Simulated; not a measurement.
The same path of CH4NSi (7 atoms, charge 1, multiplicity 1) was run 3 times with different band settings. Lost on the way: C1–H4. Made: N2–H4.

The calculation used RKS PBE-D4/def2-SVP.

Relaxed end points:

```xyz
7
Properties=species:S:1:pos:R:3
C -0.766 -1.689 0.192
N -0.290 -0.640 0.067
Si 0.480 1.059 -0.121
H -1.217 -2.684 0.309
H -0.045 1.467 -1.454
H -0.092 1.763 1.061
H 1.930 0.724 -0.054
```

```xyz
7
Properties=species:S:1:pos:R:3
C -1.140 -0.943 1.119
N -0.461 -1.042 0.100
Si 0.392 0.789 -0.138
H -0.265 -1.802 -0.583
H -0.183 1.109 -1.474
H -0.162 1.526 1.033
H 1.818 0.363 -0.057
```

Common settings: movable images 7; climbing image yes; spring 5.0 eV/Å²; optimiser quadratic models (default); iteration limit 60; end points relaxed.

| run | start path | force threshold |
| --- | --- | --- |
| 1 | through a guess of the saddle point | 0.03 eV/Å |
| 2 | through a guess of the saddle point | 0.5 eV/Å |
| 3 | straight line | 0.03 eV/Å |

(1) What does each run give, and how far can it be trusted?

Answers

(1) Run 1: converged after 14 iterations, highest image 2.931 eV above the first end. Neighbouring images differ by up to 1.2 eV, so the band resolves the path poorly. A vibrational analysis at the climbing image gives 2 clearly imaginary modes (1193i, 112i cm⁻¹): a point of higher order, so a lower path passes nearby.
Run 2: converged after 11 iterations, highest image 2.933 eV above the first end. The threshold of 0.5 eV/Å is loose, so the images may lie well off the minimum-energy path. Neighbouring images differ by up to 1.3 eV, so the band resolves the path poorly. Another band between the same ends (7 images) ends at a top of the same energy, where a vibrational analysis finds 2 clearly imaginary modes.
Run 3: converged after 12 iterations, highest image 2.917 eV above the first end. The order of the stationary point at the top wasn't checked.
The orbitals stay closed-shell, which can raise the energy where a bond breaks towards radicals; this wasn't checked here. Limits of this set-up: the dipole of an ion depends on the origin.

Wall time of the runs: PBE-D4/def2-SVP relaxation (2 runs, 7 atoms), 8.8 to 25 s each; PBE-D4/def2-SVP vibrational analysis, 36 s; PBE-D4/def2-SVP path search (3 runs, 7 atoms), 1.9 to 2.3 min each. They ran on one thread of Arm Neoverse V1. Launch command: `dft run input.yaml --threads 1 --pin off --max-ram 2048MiB --backend cpu --events-out ev --progress --plain --runs-dir out`. Each time covers all that its run computed. The hosts were shared with other jobs. The program was a development build.
